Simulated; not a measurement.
# C5H8, singlet: reading a ladder of total energies

Geometry: MP2(full)/6-31G*, from the G2/97 set.

```csv
atom,x (Å),y (Å),z (Å)
C,0.0000,0.0000,0.0000
C,0.0000,0.7620,1.2658
C,0.0000,-0.7620,1.2658
C,0.7620,0.0000,-1.2658
C,-0.7620,0.0000,-1.2658
H,-0.9140,1.2651,1.5681
H,0.9140,1.2651,1.5681
H,-0.9140,-1.2651,1.5681
H,0.9140,-1.2651,1.5681
H,1.2651,-0.9140,-1.5681
H,1.2651,0.9140,-1.5681
H,-1.2651,-0.9140,-1.5681
H,-1.2651,0.9140,-1.5681
```

Basis 6-31G* (Cartesian d functions). Only valence electrons are correlated (noble-gas cores frozen), which leaves 28 electrons in 86 orbitals. Prefix R: restricted or restricted open-shell reference.

Full CI isn't at hand for all of this; RCCSDT(Q) serves as the reference, and is uncertain by about the last step of the cluster series.

Runs differ by some tens of microhartree through their thresholds, so steps under 0.03 kcal/mol mean nothing.

```json
{"level": "RHF", "total energy (hartree)": "-193.917186"}
{"level": "RMP2", "total energy (hartree)": "-194.564850"}
{"level": "RCCSD", "total energy (hartree)": "-194.611945"}
{"level": "RCCSD(T)", "total energy (hartree)": "-194.635766"}
{"level": "RCCSDT", "total energy (hartree)": "-194.636500"}
{"level": "RCCSDT(Q)", "total energy (hartree)": "-194.637782"}
```

Problem. What is the correlation energy at RCCSDT(Q), and what share of it do RMP2 and RCCSD recover?

Solution. E(corr) = -194.637782 − (-193.917186) = -0.720596 hartree = -19.608 eV. RMP2: -0.647664 / -0.720596 = 89.88 %. RCCSD: -0.694759 / -0.720596 = 96.41 %.

Problem. By how many kcal/mol does RCCSD(T) miss RCCSDT(Q) (1 hartree = 627.509 kcal/mol), and which steps make up the rest?

Solution. -194.635766 − (-194.637782) = 0.002016 hartree = 1.27 kcal/mol. Steps: RCCSDT − RCCSD(T) = -0.46, RCCSDT(Q) − RCCSDT = -0.80 kcal/mol. Differences between like states or geometries often cancel part of this.

Cost: 16 timed runs behind this (inputs of 13 atoms) needed 1.2 to 40 s of wall time each (median 2.9 s), on 1 to 5 threads of AMD EPYC 7R13, plus one NVIDIA H100 GPU for 4 of the runs. Among them: CCSD(T)/6-31G*, 4 s on one thread; CCSDT(Q)/6-31G*, 21 s on one NVIDIA H100 GPU, with 5 threads. Launch command of the longest: `dft run in.yaml --threads 1 --pin off --events-out ev --progress --plain --max-ram 3956MiB --backend cpu`. Each time covers all that its run computed. The hosts were shared, and the program was a development build.
